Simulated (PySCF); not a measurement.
Isomers of C4H8. All species are isolated molecules in the gas phase. One relaxed conformer stands for each flexible species; it need not be the lowest. Strings in code marks are SMILES.

The four lowest singlet excitations (Tamm–Dancoff). Level of theory: CAM-B3LYP-D3(BJ)/def2-TZVP run with PySCF. Excitations are Tamm–Dancoff values on a coarser integration grid. The basis has no diffuse functions, so Rydberg states are missing or too high.

```tsv
state	energy (eV)	wavelength (nm)	oscillator strength
S1	7.88	157	0.325
S2	7.99	155	0.296
S3	8.18	152	0.003
S4	8.35	148	0.002
```

**Question.** Which member gives these states?
A) `C=C(C)C`
B) `C1CCC1`
C) `C/C=C\C`
D) `C=CCC` (C–C–C–C torsion 120°)

**Answer.** D, `C=CCC` (C–C–C–C torsion 120°)
